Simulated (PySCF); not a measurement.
## First-order multiplets

Atom-mapped SMILES (the numbers label the heavy atoms): `[CH2:1]=[CH:2][O:3][CH:4]=[O:5]`. Each H is labelled by its parent atom. Ha(C1) is cis to O3; Hb(C1) is trans to O3.

- PBE0-D3(BJ)/def2-TZVP geometry
- couplings computed with B3LYP/pcJ-2
- shieldings: GIAO B97-2/pcSseg-2
- program: PySCF
- a single conformation, non-relativistic Hamiltonian, isolated molecule

Scale: ¹H (σ = 31.64 ppm), ¹³C (σ = 185.38 ppm) against TMS (reference shieldings calculated alike).

Spectrometer: 500 MHz for ¹H. First-order analysis; couplings under 1 Hz (under 4 Hz in carbon signals) are ignored, and nearly equal couplings are merged; the smaller ones broaden or split the lines further.

Problem. What pattern does H(C2) show (¹H)?

Solution. A doublet of doublets of doublets at δ 8.12: 15.8 Hz to Ha(C1) (1 × ¹H, 3 bonds away), 8.0 Hz to Hb(C1) (1 × ¹H, 3 bonds away), 1.0 Hz to H(C4) (1 × ¹H, 4 bonds away). Lines in Hz from the centre (relative intensity): +12.4 (1), +11.4 (1), +4.4 (1), +3.4 (1), -3.4 (1), -4.4 (1), -11.4 (1), -12.4 (1). The outer lines are 24.8 Hz apart, the sum of the couplings kept, or 0.050 ppm at this field.

Problem. What pattern does C1 show in the proton-coupled ¹³C spectrum?

Solution. A doublet of doublets of doublets at δ 102.9: 172.0 Hz to Hb(C1) (1 × ¹H, 1 bond away), 167.5 Hz to Ha(C1) (1 × ¹H, 1 bond away), 10.5 Hz to H(C2) (1 × ¹H, 2 bonds away). Lines in Hz from the centre (relative intensity): +175.0 (1), +164.5 (1), +7.5 (1), +3.0 (1), -3.0 (1), -7.5 (1), -164.5 (1), -175.0 (1). The outer lines are 350.0 Hz apart, the sum of the couplings kept, or 2.784 ppm at this field.

Problem. What pattern does Hb(C1) show (¹H)?

Solution. A doublet of doublets at δ 4.79: 8.0 Hz to H(C2) (1 × ¹H, 3 bonds away), 1.9 Hz to H(C4) (1 × ¹H, 5 bonds away). Lines in Hz from the centre (relative intensity): +5.0 (1), +3.0 (1), -3.0 (1), -5.0 (1). The outer lines are 9.9 Hz apart, the sum of the couplings kept, or 0.020 ppm at this field.

Problem. What pattern does H(C4) show (¹H)?

Solution. A doublet of triplets at δ 8.02: 1.9 Hz to Hb(C1) (1 × ¹H, 5 bonds away), 1.0 Hz to Ha(C1) and H(C2) (2 × ¹H, 4 or 5 bonds away). Lines in Hz from the centre (relative intensity): +1.9 (1), +0.9 (2), +0.1 (1), -0.1 (1), -0.9 (2), -1.9 (1). The outer lines are 3.9 Hz apart, the sum of the couplings kept, or 0.008 ppm at this field.

Wall-clock times with 9 atoms in the input: B97-2/pcSseg-2 NMR shielding, 15 s; B3LYP/pcJ-2 indirect spin-spin coupling, 59 s. They ran on one thread of Arm Neoverse V1. Each time covers all that its run computed. The hosts were shared with other jobs.
